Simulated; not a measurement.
Job for the program: R-CCSD(T)/def2-SVPD on CH4 (SMILES C) with ghost functions, monomers drawn apart or pushed together.

Input:
```yaml
crystal:
  periodic: [false, false, false]
  atoms:
    - {symbol: C, position_ang: [0.04937982, 0.02135867, 3.95594423]}
    - {symbol: H, position_ang: [0.00269442, -0.51744316, 4.90134238]}
    - {symbol: H, position_ang: [0.16390151, 1.08708607, 4.14774784]}
    - {symbol: H, position_ang: [0.89932661, -0.33767296, 3.37738534]}
    - {symbol: H, position_ang: [-0.86899165, -0.14962095, 3.39599111]}
basis:
  gaussian:
    orbitals: def2-SVPD
    ghost_atoms:
      - {symbol: Si, position_ang: [0.66080176, 1.33791132, 0.64120448]}
      - {symbol: Ge, position_ang: [-0.36327853, -0.80312333, 0.37042253]}
      - {symbol: H, position_ang: [0.10281531, 2.03573018, 1.82168199]}
      - {symbol: H, position_ang: [0.41364779, 2.16509865, -0.56402167]}
      - {symbol: H, position_ang: [2.12381500, 1.18202262, 0.82137389]}
      - {symbol: H, position_ang: [0.11555655, -1.79325123, 1.44607971]}
      - {symbol: H, position_ang: [-0.01901249, -1.39424524, -1.00953434]}
      - {symbol: H, position_ang: [-1.89585503, -0.69020458, 0.47132665]}
magnetization: {spin_polarized: false}
correlation: {method: ccsd_t, electrons: outside_noble_gas}
scf: {lower_state_search: off}
```

Output:

```
WARN dft: RAYON_NUM_THREADS=1 ignored (pool sized by the plan → 1); use --threads N
Functional definition: HF
these checks for a lower state are left out or cut short: stability, starts, cluster_reference, orbital_swaps, neighbouring_geometries, increment
integrals: 0.44 GiB planned
1347 factors; integrals over basis functions are off by at most 1.5e-3 eV
mean field: 0.31 GiB planned
mean field evaluation 1: about -1092.1447 eV, gradient 1.9e1 eV
mean field evaluation 2: about -1092.1459 eV, gradient 1.9e1 eV
mean field evaluation 4: about -1093.0758 eV, gradient 1.4e0 eV
mean field evaluation 8: about -1093.0851 eV, gradient 1.7e-4 eV
mean field -1093.08510885 eV, -40.1701368306 hartree, gradient 9.7e-7 eV, S^2 0.000000; 0 other end points of the search recorded, 0 dependent functions left out
1 core orbitals not correlated
reference -1093.08510885 eV, -40.1701368306 hartree; 4, 4 occupied and 157, 157 virtual orbitals, 1347 factors
second order -4.60883440 eV of doubles, -0.00000000 eV of singles
coupled cluster: 1.34 GiB planned
cycle   1  -5.07285241 eV  change   -4.6e-1 eV  update   4.3e-2
cycle   2  -5.22028508 eV  change   -1.5e-1 eV  update   1.3e-2
cycle   3  -5.23285806 eV  change   -1.3e-2 eV  update   3.1e-3
cycle   4  -5.23316108 eV  change   -3.0e-4 eV  update   8.0e-4
cycle   5  -5.23313731 eV  change    2.4e-5 eV  update   2.0e-4
cycle   6  -5.23317343 eV  change   -3.6e-5 eV  update   6.2e-5
cycle   7  -5.23319212 eV  change   -1.9e-5 eV  update   1.5e-5
cycle   8  -5.23319719 eV  change   -5.1e-6 eV  update   4.1e-6
perturbative correction -0.12489071 eV, -0.0045896489 hartree
Total energy: -1098.44319675 eV, -40.3670429289 hartree
Checks for a lower state left out: stability, starts, cluster_reference, orbital_swaps, neighbouring_geometries, increment
```

The run converged.

Cost: very roughly 23 core-seconds.
